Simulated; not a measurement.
Molecular dynamics of CH7BS

input.yaml

```yaml
crystal:
  periodic: [false, false, false]
  atoms:
    - { symbol: B, position_ang: [-0.006217, -0.337191, 0.215892] }
    - { symbol: C, position_ang: [-0.061536, 0.021914, 1.907934] }
    - { symbol: H, position_ang: [-0.985623, -0.244631, 2.447622] }
    - { symbol: H, position_ang: [0.814523, -0.216944, 2.535498] }
    - { symbol: H, position_ang: [-0.06359, 1.11745, 1.767603] }
    - { symbol: H, position_ang: [1.05483, 0.028719, -0.219639] }
    - { symbol: H, position_ang: [-1.04706, -0.008192, -0.288107] }
    - { symbol: S, position_ang: [0.13442, -2.407336, 0.041713] }
    - { symbol: H, position_ang: [-1.187175, -2.684301, 0.212147] }
    - { symbol: H, position_ang: [0.069728, -1.310388, 1.22084] }
basis:
  gaussian: { orbitals: "6-31G*" }
hamiltonian:
  xc: pbe
  dispersion: d4
md:
  timestep: 0.5
  n_steps: 200
  ensemble: nve
  temperature: 300.0
  initial_velocities: maxwell_boltzmann
  seed: 9954
```

Launched with:

```bash
$ dft run input.yaml --threads 1 --pin off --max-ram 2048MiB --backend cpu --events-out ev --progress --plain --runs-dir out
```

It starts at the highest image of a converged band. Of that band: Beside the main top the profile has a ripple of under 15 meV (maxima at images 2, 4), which may be a very shallow well or noise. A vibrational analysis at the climbing image gives one clearly imaginary mode, 778i cm⁻¹: a first-order saddle point.

Output, in part (step lines, the closing report, with atoms numbered from 0):

```
md step     0: t =     0.00 fs  T =   300.0 K  F+E_penalty+E_count = -12653.37671463 eV  E_kin = 0.310224 eV  conserved = -12653.06649063 eV  (26 SCF iters)
[... lines left out ...]
Total energy: -12653.55393242 eV, -465.0095301294 hartree
Atom 0 at     0.012668     0.236644     0.378168 Å, force     0.528362    -0.663094    -0.393122 eV/Å
Atom 1 at    -0.129512     0.335801     1.903692 Å, force     0.684855    -0.248674     0.695591 eV/Å
Atom 2 at    -1.110161     0.068316     2.283668 Å, force    -0.435922    -0.111106     0.382903 eV/Å
Atom 3 at     0.686025    -0.083981     2.554303 Å, force    -0.457726     0.102160    -0.534103 eV/Å
Atom 4 at    -0.011504     1.422727     2.023947 Å, force    -0.105068     0.610131     0.210189 eV/Å
Atom 5 at     1.149965     0.314774    -0.079793 Å, force    -0.563466     0.118831    -0.191136 eV/Å
Atom 6 at    -1.003377     0.133306    -0.290302 Å, force     0.403337     0.204892    -0.134860 eV/Å
Atom 7 at     0.118498    -2.657008     0.005742 Å, force    -0.091922    -0.394302    -0.039236 eV/Å
Atom 8 at    -0.761417    -3.311858     0.808568 Å, force    -0.071515     0.159027     0.030212 eV/Å
Atom 9 at     0.819970    -3.814719    -0.170083 Å, force     0.109065     0.222136    -0.026438 eV/Å
Dipole moment:    -0.019730    -0.310911     0.235376 e Å
```

The steps, from the saved trajectory:

| time (fs) | T (K) | potential energy less start (eV) | conserved less start (meV/atom) |
| --- | --- | --- | --- |
| 0 | 300 | 0.000 | 0.00 |
| 3 | 189 | 0.116 | 0.15 |
| 6 | 190 | 0.114 | 0.02 |
| 9 | 89 | 0.220 | 0.16 |
| 12 | 131 | 0.176 | 0.07 |
| 15 | 112 | 0.195 | 0.12 |
| 18 | 158 | 0.147 | 0.07 |
| 21 | 201 | 0.103 | 0.06 |
| 24 | 232 | 0.072 | 0.13 |
| 27 | 347 | -0.048 | 0.04 |
| 30 | 332 | -0.032 | 0.13 |
| 33 | 391 | -0.094 | 0.03 |
| 36 | 408 | -0.110 | 0.15 |
| 39 | 643 | -0.354 | 0.02 |
| 42 | 748 | -0.463 | 0.09 |
| 45 | 804 | -0.520 | 0.03 |
| 48 | 705 | -0.418 | 0.09 |
| 51 | 609 | -0.319 | 0.07 |
| 54 | 540 | -0.248 | 0.07 |
| 57 | 496 | -0.202 | 0.11 |
| 60 | 494 | -0.201 | 0.05 |
| 63 | 390 | -0.091 | 0.12 |
| 66 | 342 | -0.043 | 0.03 |
| 69 | 241 | 0.063 | 0.13 |
| 72 | 289 | 0.012 | 0.04 |
| 75 | 289 | 0.012 | 0.12 |
| 78 | 356 | -0.057 | 0.07 |
| 81 | 375 | -0.076 | 0.08 |
| 84 | 353 | -0.055 | 0.06 |
| 87 | 289 | 0.012 | 0.07 |
| 90 | 240 | 0.063 | 0.14 |
| 93 | 353 | -0.054 | 0.06 |
| 96 | 433 | -0.137 | 0.11 |
| 99 | 504 | -0.211 | 0.00 |

All steps were run. The conserved energy stayed within 0.18 meV per atom of its start (net change 0.03 meV per atom), so the integration is sound. A run of 0.1 ps of so small a system gives no equilibrium averages. The orbitals stay closed-shell, which can raise the energy where a bond breaks towards radicals; this wasn't checked here.

Between its relaxed ends the band would form C2–H10 and break B1–C2, S8–H10. These pairs go: C2–H10 1.50 → 4.74 Å, B1–C2 1.73 → 1.54 Å, S8–H10 1.61 → 1.37 Å. In the last frame they stand as before the step (other bonds may differ from the relaxed reactants and products). Also parted: B1–S8 2.08 → 2.92 Å, B1–H10 1.40 → 4.17 Å. It ends as CH5B + H2S. Pairs count as bonded within 1.25 times the sum of covalent radii (0.12 Å more for H–H).

Last frame:

```xyz
10
Properties=species:S:1:pos:R:3
B 0.013 0.237 0.378
C -0.130 0.336 1.904
H -1.110 0.068 2.284
H 0.686 -0.084 2.554
H -0.011 1.423 2.024
H 1.150 0.315 -0.080
H -1.003 0.133 -0.290
S 0.118 -2.657 0.006
H -0.761 -3.312 0.809
H 0.820 -3.815 -0.170
```

Time of the run: 5.9 min on 1 thread of Arm Neoverse V1, on a shared host, peak memory 0.11 GiB.
